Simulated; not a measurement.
Input file for the program: R-PBE/def2-TZVPPD on NH3 (SMILES N) with ghost functions, monomers drawn apart or pushed together. Files ending in .json are basis or fitting sets from the Basis Set Exchange.

Input:
```yaml
crystal:
  periodic: [false, false, false]
  atoms:
    - {symbol: N, position_ang: [0.16322214, 0.75599720, 3.96778061]}
    - {symbol: H, position_ang: [0.19634992, 0.04381968, 4.68822628]}
    - {symbol: H, position_ang: [0.79234673, 1.50515923, 4.23281599]}
    - {symbol: H, position_ang: [-0.78123882, 1.12568424, 3.92270372]}
basis:
  gaussian:
    orbitals: def2-TZVPPD.json
    ghost_atoms:
      - {symbol: O, position_ang: [-1.43535024, 0.34289943, 0.81499324]}
      - {symbol: Ge, position_ang: [0.22156485, -0.32738195, 0.64327739]}
      - {symbol: F, position_ang: [0.08598138, -0.82233042, -1.06960587]}
      - {symbol: H, position_ang: [-1.88854647, 0.24213310, -0.03012391]}
      - {symbol: H, position_ang: [0.46127241, -1.67957480, 1.31938387]}
      - {symbol: H, position_ang: [1.34648924, 0.70733802, 0.55929842]}
hamiltonian:
  xc: {name: PBE}
scf: {lower_state_search: off}
```

Output:

```
WARN dft: RAYON_NUM_THREADS=1 ignored (pool sized by the plan → 1); use --threads N
Functional definition: PBE
these checks for a lower state are left out or cut short: stability, starts, cluster_reference, orbital_swaps, neighbouring_geometries, increment
integrals: 0.21 GiB planned
1254 factors; their error is unknown
mean field: 1.36 GiB planned
mean field evaluation 1: about -1529.5859 eV, gradient 6.7e1 eV
mean field evaluation 2: about -1500.7333 eV, gradient 1.2e2 eV
mean field evaluation 4: about -1537.7875 eV, gradient 1.9e0 eV
mean field evaluation 8: about -1537.7890 eV, gradient 2.9e-2 eV
mean field -1537.78897277 eV, -56.5127023983 hartree, gradient 6.2e-7 eV, S^2 0.000000; 0 other end points of the search recorded, 0 dependent functions left out
reference -1537.78901213 eV, -56.5127038449 hartree; 5, 5 occupied and 268, 268 virtual orbitals, 1254 factors
Total energy: -1537.78901213 eV, -56.5127038449 hartree
Checks for a lower state left out: stability, starts, cluster_reference, orbital_swaps, neighbouring_geometries, increment
```

The calculation finished and met its thresholds.

Cost: about 2.0 core-seconds (a rough figure).
